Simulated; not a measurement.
Input file:

```yaml
crystal:
  periodic: [false, false, false]
  atoms:
    - {symbol: Be, position_ang: [0.000000, 0.000000, 0.000000]}
    - {symbol: H, position_ang: [0.000000, 0.000000, 1.356000]}
basis:
  gaussian: {orbitals: pcseg-2, point_charges: [{charge: -0.50, position_ang: [4.427, -0.478, -0.226]}]}
total_charge: 1
magnetization: {spin_polarized: false}
correlation: {method: bccd_t, electrons: outside_noble_gas}
accuracy: high
scf: {lower_state_search: full}
```

```sh
$ dft run in.yaml --threads 1 --pin off --events-out ev --progress --plain --max-ram 2393MiB
```

(1) Roughly how long does this take on 1 thread of Intel Xeon Platinum 8488C, shared host, and how much host memory?

```
459 factors; integrals over basis functions are off by at most 2.6e-9 eV
mean field evaluation 1: about -405.5487 eV, gradient 6.7e0 eV
mean field evaluation 2: about -405.5554 eV, gradient 6.7e0 eV
mean field evaluation 4: about -405.7432 eV, gradient 3.6e-1 eV
mean field evaluation 8: about -405.7441 eV, gradient 1.2e-3 eV
mean field evaluation 16: about -405.7095 eV, gradient 1.7e0 eV
mean field -405.74411442 eV, -14.9108211819 hartree, gradient 2.0e-8 eV, S^2 0.000000; 0 other end points of the search recorded, 0 dependent functions left out
1 core orbitals not correlated: weight in the atoms' cores, before any rotation towards them, 1.000 or more for the frozen orbitals, at most 0.000 for the correlated occupied ones
reference -405.74411442 eV, -14.9108211819 hartree; 1, 1 occupied and 27, 27 virtual orbitals, 459 factors
second order -0.76184813 eV of doubles, -0.00000000 eV of singles
cycle   1  -0.92089067 eV  change   -1.6e-1 eV  update   3.4e-2
cycle   2  -1.00179701 eV  change   -8.1e-2 eV  update   1.4e-2
cycle   3  -1.00515653 eV  change   -3.4e-3 eV  update   4.6e-3
cycle   4  -1.00570995 eV  change   -5.5e-4 eV  update   1.8e-3
cycle   5  -1.00535866 eV  change    3.5e-4 eV  update   4.2e-4
cycle   6  -1.00536765 eV  change   -9.0e-6 eV  update   6.7e-5
cycle   7  -1.00538198 eV  change   -1.4e-5 eV  update   1.8e-5
cycle   8  -1.00538119 eV  change    7.9e-7 eV  update   3.1e-6
cycle   9  -1.00538057 eV  change    6.2e-7 eV  update   7.8e-7
cycle  10  -1.00538074 eV  change   -1.7e-7 eV  update   2.9e-7
cycle  11  -1.00538076 eV  change   -1.8e-8 eV  update   6.7e-8
cycle  12  -1.00538074 eV  change    2.0e-8 eV  update   2.3e-8
cycle  13  -1.00538075 eV  change   -7.5e-9 eV  update   1.4e-8
cycle  14  -1.00538075 eV  change  -6.1e-10 eV  update   6.8e-9
cycle  15  -1.00538076 eV  change   -1.0e-8 eV  update   4.5e-8
cycle  16  -1.00538077 eV  change   -8.4e-9 eV  update   1.5e-8
cycle  17  -1.00538077 eV  change   9.9e-10 eV  update   2.7e-9
cycle  18  -1.00538077 eV  change   6.6e-10 eV  update  7.2e-10
cycle  19  -1.00538077 eV  change  -1.1e-10 eV  update  2.7e-10
cycle  20  -1.00538077 eV  change  -1.7e-10 eV  update  9.6e-11
cycle  21  -1.00538077 eV  change  -8.8e-11 eV  update  5.3e-11
perturbative correction 0.00000000 eV, 0.0000000000 hartree
Total energy: -406.74949519 eV, -14.9477682436 hartree
```

Results:

(1) 0.21 s wall and 0.1 GiB.
